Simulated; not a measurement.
Program: an electronic-structure code.

Input:

```yaml
crystal:
  periodic: [false, false, false]
  atoms:
    - { symbol: B, position_ang: [0.106328, -0.030265, -0.097672] }
    - { symbol: H, position_ang: [0.417951, -0.160031, 1.06274] }
    - { symbol: H, position_ang: [0.892215, 1.9e-05, -1.005802] }
    - { symbol: Cl, position_ang: [-1.597283, 0.127673, -0.484103] }
    - { symbol: "N", position_ang: [0.272672, -0.152435, 3.29162] }
    - { symbol: H, position_ang: [-0.653702, -0.632973, 3.265233] }
    - { symbol: H, position_ang: [-0.018482, 0.848011, 3.342985] }
magnetization:
  spin_polarized: true
  initial_magnetization: 1
basis:
  gaussian: { orbitals: "6-31G*" }
hamiltonian:
  xc: pbe
neb:
  order_check: false
  images: 5
  f_tol: 0.05
  max_iterations: 8
  final_atoms:
    - { symbol: B, position_ang: [0.12054697, 0.23934239, 0.42422151] }
    - { symbol: H, position_ang: [-0.78749503, 0.71036337, 2.36425856] }
    - { symbol: H, position_ang: [1.07869839, -0.38042169, 0.0320846] }
    - { symbol: Cl, position_ang: [-1.50548482, -0.15987103, -0.31635917] }
    - { symbol: "N", position_ang: [-0.03814872, 0.09103394, 2.02477751] }
    - { symbol: H, position_ang: [-0.28387107, -0.8686732, 2.35213103] }
  initial_path: idpp
```

Command:

```bash
$ dft run input.yaml --threads 1 --pin off --max-ram 2048MiB --backend cpu --events-out ev --progress --plain --runs-dir out
```

Question: Does this input run?

Answer: The input was rejected before any iteration.

```
Error: invalid value for `neb.final_atoms`: lists 6 atoms but crystal.atoms has 7 — the final endpoint must contain the same atoms in the same order
```

The PBE/6-31G* path search behind this (7 atoms in its input) lasted 0.03 s of wall time on one thread of Arm Neoverse V1. The host was shared, and the program was a development build.
